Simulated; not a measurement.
in.yaml

```yaml
crystal:
  periodic: [false, false, false]
  atoms:
    - {symbol: Ge, position_ang: [0.004732, 0.008549, -0.008570]}
    - {symbol: H, position_ang: [0.566035, 1.042475, 1.024021]}
    - {symbol: H, position_ang: [-0.925050, -1.671481, 1.675450]}
    - {symbol: H, position_ang: [-0.554492, 1.039367, -1.045388]}
    - {symbol: H, position_ang: [0.572515, -1.026503, -1.036478]}
basis:
  gaussian: {orbitals: 6-31G}
total_charge: 1
magnetization: {spin_polarized: true, initial_magnetization: 1}
correlation: {method: bccd, electrons: outside_noble_gas}
```

```sh
$ dft run in.yaml --threads 1 --pin off --events-out ev --progress --plain --max-ram 2393MiB
```

Output:

```
378 factors; integrals over basis functions are off by at most 3.9e-4 eV
mean field evaluation 1: about -56513.3643 eV, gradient 7.6e0 eV
mean field evaluation 2: about -56513.3656 eV, gradient 7.6e0 eV
mean field evaluation 4: about -56515.0389 eV, gradient 2.1e0 eV
mean field evaluation 8: about -56515.1692 eV, gradient 2.7e-3 eV
mean field evaluation 16: about -56515.1666 eV, gradient 1.7e-1 eV
mean field evaluation 32: about -56512.6096 eV, gradient 4.7e-3 eV
mean field -56515.16857687 eV, -2076.8941378430 hartree, gradient 6.2e-6 eV, S^2 0.757020; 2 other end points of the search recorded, 0 dependent functions left out
determinant -56515.16857687 eV, -2076.8941378430 hartree, with singles and doubles -56517.17513160 eV, -2076.9678773692 hartree
determinant -56512.60956521 eV, -2076.8000958990 hartree, with singles and doubles -56514.33858921 eV, -2076.8636363591 hartree
14 core orbitals not correlated: weight in the atoms' cores, before any rotation towards them, 0.998 or more for the frozen orbitals, at most 0.001 for the correlated occupied ones
reference -56515.16857687 eV, -2076.8941378430 hartree; 4, 3 occupied and 19, 20 virtual orbitals, 378 factors
second order -1.40832396 eV of doubles, -0.00000000 eV of singles
cycle   1  -2.00647385 eV  change   -8.7e-2 eV  update   1.3e-2
cycle   2  -2.01167862 eV  change   -5.2e-3 eV  update   4.8e-3
cycle   3  -2.01359580 eV  change   -1.9e-3 eV  update   2.1e-3
cycle   4  -2.01421014 eV  change   -6.1e-4 eV  update   1.3e-3
cycle   5  -2.01443982 eV  change   -2.3e-4 eV  update   8.3e-4
cycle   6  -2.01466842 eV  change   -2.3e-4 eV  update   4.1e-4
cycle   7  -2.01478678 eV  change   -1.2e-4 eV  update   1.6e-4
cycle   8  -2.01481143 eV  change   -2.5e-5 eV  update   6.2e-5
cycle   9  -2.01481012 eV  change    1.3e-6 eV  update   3.2e-5
cycle  10  -2.01480184 eV  change    8.3e-6 eV  update   1.6e-5
cycle  11  -2.01479918 eV  change    2.7e-6 eV  update   6.1e-6
Total energy: -56517.18337606 eV, -2076.9681803472 hartree
```

Ran on 1 thread of Arm Neoverse V2, shared host: 0.84 s wall, 0.08 GiB peak host memory.
